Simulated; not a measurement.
C4H8S can be A, `C[C@H]1C[C@@H]1S`, or B, `C1CCSC1`.

Isolated molecules relaxed with PBE0-D4/def2-TZVP; ΔE leaves out vibrations. CBS: MP2 limit from def2 TZ/QZ plus the TZ coupled-cluster correction, frozen cores. DFT in def2-TZVPP. B3LYP here is the variant with VWN-RPA as its local correlation; programs differ in this. One conformer a species, not always the lowest.

**Question.** Which isomer does CCSD(T)/CBS put lower? Give the gap. (Estimate.)

**Answer.** The calculation gave: B, by 98.0 kJ/mol.

**Question.** Give E(B) − E(A) in kJ/mol with CCSD(T)/def2-TZVPP, CCSD/def2-TZVPP, HF/def2-TZVPP, PBE0-D4, ωB97M-V, B3LYP-D4, B2PLYP. (An estimate is asked.)

**Answer.** The program gave: CCSD(T)/def2-TZVPP -95.6, CCSD/def2-TZVPP -94.1, HF/def2-TZVPP -89.3, PBE0-D4 -94.1, ωB97M-V -92.2, B3LYP-D4 -91.8, B2PLYP -91.4. None reverses the order clearly.

Largest T1 diagnostic: 0.010.

The D4 term adds −5.1 kJ/mol with B3LYP and −2.4 kJ/mol with PBE0; it sums over pairs of atoms, weighted by their polarisabilities, and B3LYP, whose exchange is more repulsive, gets the larger term. From PBE to PBE0 (25 % exact exchange), in def2-TZVPP and without D4, E(B) − E(A) moves by −4.1 kJ/mol.

Wall times of runs on species here (13 atoms): PBE0-D4/def2-TZVPP single point (2 runs), 2.2 to 3.5 s each; PBE0-D4/def2-TZVP vibrational analysis, 3.5 min. They ran on 4 threads of AMD EPYC 9R14 or Arm Neoverse V2. The hosts were shared, so the times are rough. The program was a development build.
